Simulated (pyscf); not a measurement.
F–SiH₂–O–SiH₃ + H atom (H•) -> F–SiH•–O–SiH₃ + hydrogen (H₂), a hydrogen abstraction (doublet surface; H–Si broken, H–H formed). PySCF, gas phase, ωB97X-D3(BJ)/def2-SVP geometries. Energies in kJ/mol from the separated reactants.

Small-basis levels: PySCF, no dispersion term, spherical d functions. AM1 to PM7: differences of heats of formation from MOPAC, which are fitted to 298 K values and so differ in kind from electronic energies by zero-point and thermal terms. GFN2-xTB: tblite, with the spin-polarisation term added for open shells (H atom included), so its energies differ from plain GFN2-xTB. Open shells are spin-unrestricted. 

```csv
level,barrier,reaction energy
MP2/6-31G*,59.9,-11.0
BP86/6-31G*,(withheld),-62.6
B3LYP/3-21G,-5.1,-65.3
M06-2X/6-31G*,30.7,-36.6
B3LYP/6-311+G**,5.8,-55.7
PBE/def2-SVP,-1.6,-41.7
B3LYP/def2-SVP,(withheld),-42.6
GFN2-xTB,53.3,+69.7
PM3,-112.8,-196.6
ωB97M-D3(BJ)/def2-TZVP,(withheld),-32.5
```

Question: Some entries are withheld; supply them.

Answer: 
- BP86/6-31G*, barrier: -8.1
- B3LYP/def2-SVP, barrier: 6.0
- ωB97M-D3(BJ)/def2-TZVP, barrier: 25.6

Against the last row the barrier runs from -138.4 (PM3) to +34.3 kJ/mol (MP2/6-31G*). At BP86/6-31G*, B3LYP/3-21G, PBE/def2-SVP, GFN2-xTB, PM3 this geometry lies under one side, so the entry may be no barrier of that level: it is a single point on another level's saddle. ωB97M-D3(BJ)/def2-TZVP has limits of its own. This is the saddle that the search found; another between the same sides may lie lower. The angle at the transferred H is 176°.
